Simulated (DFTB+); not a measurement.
# C5H10 (2-methyl-2-butene): DFTB2 (COSMO acetonitrile, angular grid 194, electronic temperature 10 K, electric field (-0.0025, 0.0007, -0.0038) a.u., filling Gaussian)

Aim: the vertical singlet–triplet gap of C5H10 (2-methyl-2-butene) at DFTB2 (COSMO acetonitrile, angular grid 194, electronic temperature 10 K, electric field (-0.0025, 0.0007, -0.0038) a.u., filling Gaussian), from 2 runs. 

The results are computed with DFTB+ 25.1.

6 further runs of the same task are left out: 2 that didn't finish, 4 set aside as unsound or not needed.

### Step 1. The structure to begin with

C5H10: 15 atoms, total charge 0, spin state singlet. As SMILES, `CC=C(C)C`. The coordinates come from a GFN2-xTB relaxation.

Bond lengths: C1–C2 1.495 Å, C2–C3 1.327 Å, C3–C4 1.502 Å, C3–C5 1.500 Å, C1–H6 1.090 Å, C1–H7 1.090 Å, C1–H8 1.085 Å, C2–H9 1.084 Å, C4–H10 1.090 Å, C4–H11 1.090 Å, C4–H12 1.087 Å, C5–H13 1.090 Å, C5–H14 1.090 Å, C5–H15 1.085 Å. Some angles: C1–C2–C3 128.4°, C2–C3–C4 121.0°, C2–C3–C5 125.6°, C4–C3–C5 113.4°, C1–C2–H9 113.5°, C3–C2–H9 118.1°, C2–C1–H6 109.8°, C2–C1–H7 109.8°, C2–C1–H8 112.7°, C3–C4–H10 110.3°.

### Step 2. Energy and one-electron properties at DFTB2 (COSMO acetonitrile, angular grid 194, electronic temperature 10 K, electric field (-0.0025, 0.0007, -0.0038) a.u., filling Gaussian)

Input file mol.gen:

```
15 C
C H
   1  1     -1.630230      0.181310      1.335770
   2  1     -0.306490     -0.369130      0.913090
   3  1      0.378080     -0.112830     -0.194330
   4  1      1.707170     -0.764510     -0.450760
   5  1     -0.052570      0.815470     -1.290980
   6  2     -2.344670     -0.632400      1.463340
   7  2     -1.530250      0.684220      2.297800
   8  2     -2.038300      0.887810      0.619940
   9  2      0.120080     -1.064160      1.627110
  10  2      1.674620     -1.337210     -1.377410
  11  2      2.483920     -0.007370     -0.559450
  12  2      1.984630     -1.431820      0.360880
  13  2      0.686690      1.606270     -1.418420
  14  2     -0.117130      0.270080     -2.232510
  15  2     -1.015540      1.274270     -1.094070
```

Input file dftb_in.hsd:

```
# DFTB2 single point with population analysis
Geometry = GenFormat {
  <<< "mol.gen"
}

Hamiltonian = DFTB {
  SCC = Yes
  SlaterKosterFiles = Type2FileNames {
    Prefix = "slakos/"
    Separator = ""
    Suffix = ".spl"
    LowerCaseTypeName = Yes
  }
  MaxAngularMomentum {
    C = "p"
    H = "s"
  }
  Charge = 0
  SCCTolerance = 1e-06
  Mixer = Broyden {}
  Filling = Gaussian {
    Temperature [K] = 10
  }
  Solver = DivideAndConquer {}
  SpinPolarisation = Colinear {
    UnpairedElectrons = 0
  }
  SpinConstants {
    ShellResolvedSpin = No
    C = -0.023
    H = -0.072
  }
  Solvation = Cosmo {
    Solvent = fromName {
      "acetonitrile"
    }
    RadiiScaling {
      C = 1.1
      H = 1.1
    }
    AngularGrid = 194
    FreeEnergyShift [kcal/mol] = 0.0
    Solver = DomainDecomposition {
      MaxMoment = 10
      Accuracy = 1e-08
    }
  }
  ElectricField {
    External {
      Strength [au] = 0.004602
      Direction = -0.5432 0.1521 -0.8257
    }
  }
}

Analysis {
  PrintForces = Yes
  CM5 {}
}

Options {
  WriteResultsTag = Yes
}

ParserOptions {
  ParserVersion = 14
}
```

Launch:

```
$ dftb+ > output.log
```

What it wrote:

```text
|  DFTB+ development version (commit: a23bfb2)

Reading input file 'dftb_in.hsd'
Parser version: 14

--------------------------------------------------------------------------------
Reading SK-files:
./slakos/cc.spl
./slakos/ch.spl
./slakos/hh.spl
Done.

Processed input in HSD format written to 'dftb_pin.hsd'

Starting initialization...
--------------------------------------------------------------------------------
OpenMP threads:              1
Chosen random seed:          269232438
Current stacksize:           unlimited
Mode:                        Static calculation
Self consistent charges:     Yes
SCC-tolerance:                 0.100000E-05
Max. scc iterations:                    100
Shell resolved Hubbard:      No
Spin polarisation:           Yes
Nr. of up electrons:            15.000000
Nr. of down electrons:          15.000000
Periodic boundaries:         No
Electronic solver:           Divide and Conquer
Mixer:                       Broyden mixer
Mixing parameter:                  0.200000
Nr. of chrg. vec. in memory:            100
Max. SCC-cycles:                        100
Electronic temperature:              0.316682E-04 H      0.861734E-03 eV
Initial charges:             Set automatically (system chrg:   0.000E+00)
Included shells:             C:  s, p
                             H:  s
Solvation:                   conductor like screening model
Dielectric constant:           3.750000E+01
Free energy shift:             0.000000E+00 H      0.000000E+00 eV
Grid points:                   2.910000E+03 total           194 per atom
Solver:                      domain decomposition
SASA model:                  No
Solvated fields rescaled:    Yes
Spin coupling constants:     C   1(s)-1(s):  -0.230000E-01
                             C   1(s)-2(p):  -0.230000E-01
                             C   2(p)-1(s):  -0.230000E-01
                             C   2(p)-2(p):  -0.230000E-01
                             H   1(s)-1(s):  -0.720000E-01
Extra options:
                             Mulliken analysis
                             Force calculation
Force type                   original
                             External static electric field specified
Field strength:                0.681217E-02
Direction:                   -0.543205 0.152101-0.825708

--------------------------------------------------------------------------------

***  Geometry step: 0

 iSCC Total electronic   Diff electronic      SCC error
    1   -0.12581285E+02    0.00000000E+00    0.50245217E+00
    2   -0.12583057E+02   -0.12581285E+02    0.46631210E-01
    3   -0.12583222E+02   -0.17723347E-02    0.32337462E-01
    4   -0.12583389E+02   -0.16425361E-03    0.28539491E-02
    5   -0.12583390E+02   -0.16702826E-03    0.51286531E-03
    6   -0.12583390E+02   -0.15208029E-05    0.39022578E-03
    7   -0.12583390E+02   -0.23566248E-07    0.17340427E-04
    8   -0.12583390E+02   -0.18342330E-07    0.19495959E-05
    9   -0.12583390E+02   -0.24423130E-10    0.13696049E-05
   10   -0.12583390E+02    0.33626435E-11    0.48249732E-07

Total Energy:                      -12.3540001012 H         -336.1694 eV
Extrapolated to 0K:                -12.3540001012 H         -336.1694 eV
Total Mermin free energy:          -12.3540001012 H         -336.1694 eV
Force related energy:              -12.3540001012 H         -336.1694 eV

Cavity information written to dftbp.cosmo

--------------------------------------------------------------------------------
--------------------------------------------------------------------------------
SCC                                    +       0.30 ( 94.4%)       0.32 ( 94.9%)
Post-SCC processing                    +       0.01 (  3.9%)       0.01 (  3.6%)
--------------------------------------------------------------------------------
Missing                                +       0.01 (  1.7%)       0.00 (  1.5%)
Total                                  =       0.32 (100.0%)       0.33 (100.0%)
--------------------------------------------------------------------------------
```

detailed.out:

```text
Gaussian distribution function

Calculation with static geometry

********************************************************************************
 iSCC Total electronic   Diff electronic      SCC error
   10   -0.12583390E+02    0.33626435E-11    0.48249732E-07
********************************************************************************

 Total charge:    -0.00000000

 Atomic gross charges (e)
 Atom           Charge
    1      -0.17107548
    2      -0.15844014
    3       0.01263833
    4      -0.18930923
    5      -0.18957812
    6       0.07160377
    7       0.04954689
    8       0.08726287
    9       0.04653350
   10       0.08635079
   11       0.06490087
   12       0.04346800
   13       0.07183863
   14       0.09308513
   15       0.08117420

 CM5 corrected atomic gross charges (e)
 Atom           Charge
    1      -0.31917986
    2      -0.22080971
    3      -0.01404588
    4      -0.33581361
    5      -0.33619903
    6       0.12331023
    7       0.10127154
    8       0.14057444
    9       0.10375806
   10       0.13874999
   11       0.11725956
   12       0.09643545
   13       0.12430796
   14       0.14556805
   15       0.13481280

Nr. of electrons (up):     15.00000000
Atom populations (up)
 Atom       Population
    1       2.08553774
    2       2.07922007
    3       1.99368084
    4       2.09465462
    5       2.09478906
    6       0.46419812
    7       0.47522655
    8       0.45636856
    9       0.47673325
   10       0.45682461
   11       0.46754957
   12       0.47826600
   13       0.46408068
   14       0.45345743
   15       0.45941290

l-shell populations (up)
 Atom Sh.   l       Population
    1   1   0       0.62300449
    1   2   1       1.46253326
    2   1   0       0.60765254
    2   2   1       1.47156753
    3   1   0       0.59292453
    3   2   1       1.40075630
    4   1   0       0.62659637
    4   2   1       1.46805825
    5   1   0       0.62592953
    5   2   1       1.46885953
    6   1   0       0.46419812
    7   1   0       0.47522655
    8   1   0       0.45636856
    9   1   0       0.47673325
   10   1   0       0.45682461
   11   1   0       0.46754957
   12   1   0       0.47826600
   13   1   0       0.46408068
   14   1   0       0.45345743
   15   1   0       0.45941290

Orbital populations (up)
 Atom Sh.   l   m       Population  Label
    1   1   0   0       0.62300449  s
    1   2   1  -1       0.49177139  p_y
    1   2   1   0       0.49096941  p_z
    1   2   1   1       0.47979245  p_x
    2   1   0   0       0.60765254  s
    2   2   1  -1       0.51253275  p_y
    2   2   1   0       0.48173019  p_z
    2   2   1   1       0.47730459  p_x
    3   1   0   0       0.59292453  s
    3   2   1  -1       0.47653534  p_y
    3   2   1   0       0.46384123  p_z
    3   2   1   1       0.46037973  p_x
    4   1   0   0       0.62659637  s
    4   2   1  -1       0.48850668  p_y
    4   2   1   0       0.49410845  p_z
    4   2   1   1       0.48544312  p_x
    5   1   0   0       0.62592953  s
    5   2   1  -1       0.48600046  p_y
    5   2   1   0       0.48756686  p_z
    5   2   1   1       0.49529220  p_x
    6   1   0   0       0.46419812  s
    7   1   0   0       0.47522655  s
    8   1   0   0       0.45636856  s
    9   1   0   0       0.47673325  s
   10   1   0   0       0.45682461  s
   11   1   0   0       0.46754957  s
   12   1   0   0       0.47826600  s
   13   1   0   0       0.46408068  s
   14   1   0   0       0.45345743  s
   15   1   0   0       0.45941290  s

Nr. of electrons (down):     15.00000000
Atom populations (down)
 Atom       Population
    1       2.08553774
    2       2.07922007
    3       1.99368084
    4       2.09465462
    5       2.09478906
    6       0.46419812
    7       0.47522655
    8       0.45636856
    9       0.47673325
   10       0.45682461
   11       0.46754957
   12       0.47826600
   13       0.46408068
   14       0.45345743
   15       0.45941290

l-shell populations (down)
 Atom Sh.   l       Population
    1   1   0       0.62300449
    1   2   1       1.46253326
    2   1   0       0.60765254
    2   2   1       1.47156753
    3   1   0       0.59292453
    3   2   1       1.40075630
    4   1   0       0.62659637
    4   2   1       1.46805825
    5   1   0       0.62592953
    5   2   1       1.46885953
    6   1   0       0.46419812
    7   1   0       0.47522655
    8   1   0       0.45636856
    9   1   0       0.47673325
   10   1   0       0.45682461
   11   1   0       0.46754957
   12   1   0       0.47826600
   13   1   0       0.46408068
   14   1   0       0.45345743
   15   1   0       0.45941290

Orbital populations (down)
 Atom Sh.   l   m       Population  Label
    1   1   0   0       0.62300449  s
    1   2   1  -1       0.49177139  p_y
    1   2   1   0       0.49096941  p_z
    1   2   1   1       0.47979245  p_x
    2   1   0   0       0.60765254  s
    2   2   1  -1       0.51253275  p_y
    2   2   1   0       0.48173019  p_z
    2   2   1   1       0.47730459  p_x
    3   1   0   0       0.59292453  s
    3   2   1  -1       0.47653534  p_y
    3   2   1   0       0.46384123  p_z
    3   2   1   1       0.46037973  p_x
    4   1   0   0       0.62659637  s
    4   2   1  -1       0.48850668  p_y
    4   2   1   0       0.49410845  p_z
    4   2   1   1       0.48544312  p_x
    5   1   0   0       0.62592953  s
    5   2   1  -1       0.48600046  p_y
    5   2   1   0       0.48756686  p_z
    5   2   1   1       0.49529220  p_x
    6   1   0   0       0.46419812  s
    7   1   0   0       0.47522655  s
    8   1   0   0       0.45636856  s
    9   1   0   0       0.47673325  s
   10   1   0   0       0.45682461  s
   11   1   0   0       0.46754957  s
   12   1   0   0       0.47826600  s
   13   1   0   0       0.46408068  s
   14   1   0   0       0.45345743  s
   15   1   0   0       0.45941290  s

Spin  up
Fermi level:                        -0.1303795178 H           -3.5478 eV
Band energy:                        -6.1022222029 H         -166.0499 eV
TS:                                  0.0000000000 H            0.0000 eV
Band free energy (E-TS):            -6.1022222029 H         -166.0499 eV
Extrapolated E(0K):                 -6.1022222029 H         -166.0499 eV
Input / Output electrons (up):     15.0000000000     15.0000000000

Spin  down
Fermi level:                        -0.1303795178 H           -3.5478 eV
Band energy:                        -6.1022222029 H         -166.0499 eV
TS:                                  0.0000000000 H            0.0000 eV
Band free energy (E-TS):            -6.1022222029 H         -166.0499 eV
Extrapolated E(0K):                 -6.1022222029 H         -166.0499 eV
Input / Output electrons (down):     15.0000000000     15.0000000000

Energy H0:                         -12.5847071602 H         -342.4473 eV
Energy SCC:                          0.0074552801 H            0.2029 eV
Energy SPIN:                         0.0000000000 H            0.0000 eV
Energy ext. field:                  -0.0030350225 H           -0.0826 eV
Solvation energy:                   -0.0031033782 H           -0.0844 eV
Total Electronic energy:           -12.5833902808 H         -342.4115 eV
Repulsive energy:                    0.2293901796 H            6.2420 eV
Total energy:                      -12.3540001012 H         -336.1694 eV
Extrapolated to 0:                 -12.3540001012 H         -336.1694 eV
Total Mermin free energy:          -12.3540001012 H         -336.1694 eV
Force related energy:              -12.3540001012 H         -336.1694 eV

Non-constrained calculation

SCC converged

Total Forces
    1      0.010039168816     -0.003065103962     -0.007879557541
    2     -0.020992093030      0.001978609447      0.019527113109
    3      0.015750411717      0.009517363943     -0.030557826250
    4     -0.010532885169      0.003584229843      0.002632193888
    5      0.000432140920     -0.006815074315      0.008643353633
    6     -0.004790455661     -0.003645307796      0.001177615747
    7     -0.000613603296      0.003419262728      0.006598192627
    8     -0.002394261535      0.003804945475     -0.003916777634
    9      0.006710725049     -0.009593989336      0.008645057536
   10      0.000602491735     -0.002865798540     -0.004466539206
   11      0.004985072013      0.003593901679     -0.000917204646
   12      0.002951535699     -0.005009185893      0.005372049709
   13      0.003751579599      0.004284947056     -0.001456636296
   14     -0.000234659552     -0.001826776356     -0.004656561735
   15     -0.005665167304      0.002637976028      0.001255527061

Maximal derivative component:        0.305578E-01 au

Dipole moment:   -0.13678492    0.27562300   -0.65795170 au
Dipole moment:   -0.34767262    0.70056385   -1.67234653 Debye

 Effective external E field:         0.0068121711 au     0.350296E+10 V/m
```

It wrote band.out:

```text
 KPT            1  SPIN            1  KWEIGHT    1.0000000000000000     
     1    -18.8445  1.00000
     2    -16.8053  1.00000
     3    -15.4318  1.00000
     4    -14.4452  1.00000
     5    -11.7270  1.00000
     6    -10.4935  1.00000
     7    -10.0975  1.00000
     8    -10.0253  1.00000
     9     -9.4429  1.00000
    10     -8.8377  1.00000
    11     -8.7315  1.00000
    12     -8.6541  1.00000
    13     -8.2982  1.00000
    14     -7.8440  1.00000
    15     -6.3712  1.00000
    16     -0.7244  0.00000
    17      7.3850  0.00000
    18      8.6312  0.00000
    19      9.4722  0.00000
    20      9.4907  0.00000
    21      9.6738  0.00000
    22     10.3718  0.00000
    23     10.4940  0.00000
    24     11.7192  0.00000
    25     12.2587  0.00000
    26     14.0250  0.00000
    27     15.4478  0.00000
    28     16.2542  0.00000
    29     18.5496  0.00000
    30     28.4052  0.00000

 KPT            1  SPIN            2  KWEIGHT    1.0000000000000000     
     1    -18.8445  1.00000
     2    -16.8053  1.00000
     3    -15.4318  1.00000
     4    -14.4452  1.00000
     5    -11.7270  1.00000
     6    -10.4935  1.00000
     7    -10.0975  1.00000
     8    -10.0253  1.00000
     9     -9.4429  1.00000
    10     -8.8377  1.00000
    11     -8.7315  1.00000
    12     -8.6541  1.00000
    13     -8.2982  1.00000
    14     -7.8440  1.00000
    15     -6.3712  1.00000
    16     -0.7244  0.00000
    17      7.3850  0.00000
    18      8.6312  0.00000
    19      9.4722  0.00000
    20      9.4907  0.00000
    21      9.6738  0.00000
    22     10.3718  0.00000
    23     10.4940  0.00000
    24     11.7192  0.00000
    25     12.2587  0.00000
    26     14.0250  0.00000
    27     15.4478  0.00000
    28     16.2542  0.00000
    29     18.5496  0.00000
    30     28.4052  0.00000
```

It took 0.38 s on 1 thread of Intel Xeon 6975P-C (Granite Rapids), shared host.

Atomic charges (e):

| atom | Mulliken | CM5 |
| --- | --- | --- |
| C1 | -0.171 | -0.319 |
| C2 | -0.158 | -0.221 |
| C3 | +0.013 | -0.014 |
| C4 | -0.189 | -0.336 |
| C5 | -0.190 | -0.336 |
| H6 | +0.072 | +0.123 |
| H7 | +0.050 | +0.101 |
| H8 | +0.087 | +0.141 |
| H9 | +0.047 | +0.104 |
| H10 | +0.086 | +0.139 |
| H11 | +0.065 | +0.117 |
| H12 | +0.043 | +0.096 |
| H13 | +0.072 | +0.124 |
| H14 | +0.093 | +0.146 |
| H15 | +0.081 | +0.135 |

[end of part 1 of 2]
